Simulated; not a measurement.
Job for the program: U-B3LYP/def2-TZVPP on NH, 2S+1 = 3, a spin state set in the input, which need not be the lowest, a point of a bond scan (R = 1.043 Å).

Input:
```yaml
crystal:
  periodic: [false, false, false]
  atoms:
    - {symbol: H, position_ang: [0.00000000, 0.00000000, 0.00000000]}
    - {symbol: N, position_ang: [0.00000000, 0.00000000, 1.04253800]}
basis:
  gaussian:
    orbitals: def2-TZVPP
    pivot_positions_ang: [[0.00000000, 0.00000000, 0.00000000], [0.00000000, 0.00000000, 1.04253800]]
hamiltonian:
  xc: {name: B3LYP}
magnetization: {spin_polarized: true, initial_magnetization: 2}
output: {forces: true, orbitals: {seedname: ./end}}
```

Program output:

```
Functional definition: B3LYP
[...]
integrals: 0.00 GiB planned
214 factors; their error is unknown
mean field: 0.08 GiB planned
mean field evaluation 1: about -1502.4050 eV, gradient 1.5e1 eV
mean field evaluation 2: about -1502.3633 eV, gradient 1.5e1 eV
mean field evaluation 4: about -1503.3121 eV, gradient 9.2e-2 eV
mean field evaluation 8: about -1503.3136 eV, gradient 6.9e-4 eV
mean field -1503.31357297 eV, -55.2457548241 hartree, gradient 3.5e-5 eV, S^2 2.005599; 0 other end points of the search recorded, 0 dependent functions left out
the calculation of the forces begins
reference -1503.31370461 eV, -55.2457596619 hartree; 5, 3 occupied and 40, 42 virtual orbitals, 214 factors
Total energy: -1503.31370461 eV, -55.2457596619 hartree
Atom 0 at     0.000000     0.000000     0.000000 Å, force     0.000000     0.000000     0.073514 eV/Å
Atom 1 at     0.000000     0.000000     1.042538 Å, force    -0.000000    -0.000000    -0.073514 eV/Å
Dipole moment:    -0.000000    -0.000000    -0.326028 e Å
```

Self-consistency was reached.

Cost: roughly 0.7 core-seconds.
